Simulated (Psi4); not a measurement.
# [NH3]+ (SMILES [NH3+]): UB3LYP/6-31G(d) (spherical functions)

Aim: the energy change on altering one bond length of [NH3]+ at UB3LYP/6-31G* (spherical functions), from 2 runs. 

The calculation is run with Psi4 1.11.

1 further run of the same task is left out (set aside as unsound or not needed).

### Step 1. The structure to begin with

The species is [NH3]+ (4 atoms), meant as a doublet with charge +1. SMILES: `[NH3+]`. The coordinates come from a GFN2-xTB relaxation.

Bond lengths: N1–H2 1.028 Å, N1–H3 1.028 Å, N1–H4 1.028 Å. Angles: H2–N1–H3 120.0°, H2–N1–H4 120.0°, H3–N1–H4 120.0°.

### Step 2. Energy and gradient at UB3LYP/6-31G(d) (spherical functions)

Input file calc.dat:

```
memory 1600 mb

molecule {
  1 2
  N      0.000140    -0.000820    -0.000330
  H      0.510700    -0.238750     0.859300
  H     -0.995460    -0.239520    -0.089810
  H      0.484620     0.479080    -0.769160
  symmetry c1
  no_reorient
  no_com
}

set {
  basis 6-31G*
  reference uks
  puream true
  e_convergence 1e-09
  d_convergence 1e-08
  scf_type pk
  dft_radial_points 99
  dft_spherical_points 590
  maxiter 200
}

result, w = gradient("b3lyp", return_wfn=True)
oeprop(w, "MULLIKEN_CHARGES", "DIPOLE", "LOWDIN_CHARGES")
```

Started as:

```bash
psi4 -n 1 calc.dat calc.out
```

calc.out:

```text
[...]
  Running in c1 symmetry.
[...]
  Nuclear repulsion =   11.704920460444230
[...]
  Multiplicity = 2
[...]
  Nalpha       = 5
  Nbeta        = 4
[...]
    Number of basis functions: 20
[...]
   @UKS iter   1:   -56.15920464055514    1.62308e-02   1.16590e-02 DIIS/ADIIS
[...]
   @UKS iter   9:   -56.18317950504976   -7.10543e-14   1.25788e-09 DIIS
[...]
   @S^2 Observed:                7.536116427E-01
[...]
    Orbital Energies [Eh]
    ---------------------
    Alpha Occupied:
       1A    -14.772396     2A     -1.267802     3A     -0.878392
       4A     -0.878324     5A     -0.714049
    Alpha Virtual:
       6A     -0.230079     7A     -0.140548     8A     -0.140518
       9A      0.293197    10A      0.367216    11A      0.367419
      12A      0.401536    13A      0.549962    14A      0.549985
      15A      0.787274    16A      1.233468    17A      1.233502
      18A      1.683573    19A      1.898513    20A      1.898849
    Beta Occupied:
[...]
  @UKS Final Energy:   -56.18317950504976
   => Energetics <=
    Nuclear Repulsion Energy =             11.7049204604442298
    One-Electron Energy =                 -95.1077754140094100
    Two-Electron Energy =                  33.4384370445247399
    DFT Exchange-Correlation Energy =      -6.2187615960093154
    Empirical Dispersion Energy =           0.0000000000000000
    VV10 Nonlocal Energy =                  0.0000000000000000
    Total Energy =                        -56.1831795050497576
[...]
  -Total Gradient:
     Atom            X                  Y                   Z
    ------   -----------------  -----------------  -----------------
       1       -0.000003164101    -0.000141605463    -0.000080422492
       2       -0.000587394234     0.000347384625    -0.001018718619
       3        0.001186099317     0.000342411262     0.000111941482
       4       -0.000595443599    -0.000548178384     0.000987253330
[...]
 Multipole Moments:
 ------------------------------------------------------------------------------------
     Multipole            Electronic (a.u.)      Nuclear  (a.u.)        Total (a.u.)
 ------------------------------------------------------------------------------------
 L = 1.  Multiply by 2.5417464519 to convert [e a0] to [Debye]
 Dipole X            :         -0.0017305            0.0015874           -0.0001432
 Dipole Y            :          0.0098910           -0.0093163            0.0005746
 Dipole Z            :          0.0040095           -0.0037417            0.0002679
 Magnitude           :                                                    0.0006500
[...]
  Mulliken Charges: (a.u.)
   Center  Symbol    Alpha    Beta     Spin     Total
       1     N     4.28404  3.18077  1.10327 -0.46481
       2     H     0.23865  0.27308 -0.03443  0.48827
       3     H     0.23864  0.27307 -0.03443  0.48829
       4     H     0.23866  0.27309 -0.03442  0.48825
   Total alpha =  5.00000, Total beta =  4.00000, Total charge =  1.00000
  Lowdin Charges: (a.u.)
   Center  Symbol    Alpha    Beta     Spin     Total
       1     N     4.05144  2.97888  1.07256 -0.03032
       2     H     0.31618  0.34037 -0.02419  0.34345
[...]
```

It took 3.9 s on 1 thread of Intel Xeon 6975P-C (Granite Rapids), shared host; peak memory 0.35 GiB.

### Step 3. The distorted shape

Input file h3n.in:

```
memory 1600 mb

molecule mol {
  1 2
  N     -0.27441091    -0.27362856     0.43526440
  H      0.69040766    -0.72325110     2.05972967
  H     -2.15582224    -0.72470619     0.26617170
  H      0.91579907     0.90532999    -1.45350175
  units bohr
  symmetry c1
  no_reorient
  no_com
}

set basis 6-31G*
set reference uks
set puream true
set e_convergence 1e-09
set d_convergence 1e-08
set scf_type pk
set dft_radial_points 99
set dft_spherical_points 590
set maxiter 200

result, w = gradient('b3lyp', return_wfn=True)
print_variables()
```

Started as:

```bash
psi4 h3n.in h3n.out -n 1
```

h3n.out:

```text
[...]
  Running in c1 symmetry.
[...]
  Nuclear repulsion =   10.794064613703988
[...]
  Multiplicity = 2
[...]
  Nalpha       = 5
  Nbeta        = 4
[...]
    Number of basis functions: 20
[...]
   @UKS iter   1:   -56.11478687656262   -5.75430e-02   1.18897e-02 ADIIS/DIIS
[...]
   @UKS iter  10:   -56.14312893266733   -1.12976e-12   4.40789e-09 DIIS
[...]
   @S^2 Observed:                7.560184551E-01
[...]
    Orbital Energies [Eh]
    ---------------------
    Alpha Occupied:
       1A    -14.769189     2A     -1.227713     3A     -0.860846
       4A     -0.798133     5A     -0.693238
    Alpha Virtual:
       6A     -0.311198     7A     -0.178680     8A     -0.127053
       9A      0.305702    10A      0.374886    11A      0.386825
      12A      0.442904    13A      0.488095    14A      0.562758
      15A      0.781638    16A      1.255682    17A      1.277363
      18A      1.487327    19A      1.792861    20A      1.934236
    Beta Occupied:
[...]
  @UKS Final Energy:   -56.14312893266733
   => Energetics <=
    Nuclear Repulsion Energy =             10.7940646137039877
    One-Electron Energy =                 -93.5614361364216904
    Two-Electron Energy =                  32.7712572867325562
    DFT Exchange-Correlation Energy =      -6.1470146966821915
    Empirical Dispersion Energy =           0.0000000000000000
    VV10 Nonlocal Energy =                  0.0000000000000000
    Total Energy =                        -56.1431289326673308
[...]
 Multipole Moments:
 ------------------------------------------------------------------------------------
     Multipole            Electronic (a.u.)      Nuclear  (a.u.)        Total (a.u.)
 ------------------------------------------------------------------------------------
 L = 1.  Multiply by 2.5417464519 to convert [e a0] to [Debye]
 Dipole X            :          2.3356550           -2.4704919           -0.1348369
 Dipole Y            :          2.3252275           -2.4580272           -0.1327997
 Dipole Z            :         -3.7052192            3.9192504            0.2140312
 Magnitude           :                                                    0.2857028
[...]
  -Total Gradient:
     Atom            X                  Y                   Z
    ------   -----------------  -----------------  -----------------
       1       -0.046603222652    -0.046263656660     0.073882242436
       2       -0.002266656033    -0.000480850840    -0.000243220478
       3        0.001214812079    -0.000482693765     0.001958651022
       4        0.047655050636     0.047227199334    -0.075597645900
[...]
```

It took 4.2 s on 1 thread of Intel Xeon 6975P-C (Granite Rapids), shared host; peak memory 0.35 GiB.

### Step 4. Outcome

At UB3LYP/6-31G* (spherical functions):

```
                                                         quantity         value
                                        first shape: total energy  -56.18318 Eh
                  first shape: HOMO energy (highest over α and β)     -19.43 eV
                   first shape: LUMO energy (lowest over α and β)     -13.27 eV
                                                first shape: ⟨S²⟩         0.754
                            first shape: largest force on an atom    0.066 eV/Å
                                    distorted shape: total energy  -56.14313 Eh
              distorted shape: HOMO energy (highest over α and β)     -18.86 eV
               distorted shape: LUMO energy (lowest over α and β)     -12.69 eV
                                            distorted shape: ⟨S²⟩         0.756
                        distorted shape: largest force on an atom    5.198 eV/Å
energy change with the N1–H4 bond stretched from 1.028 to 1.336 Å      1.090 eV
```

With the N1–H4 bond stretched from 1.028 to 1.336 Å the energy rises by 1.09 eV (105 kJ/mol). The first shape isn't relaxed at this level, so the change isn't measured from a minimum.
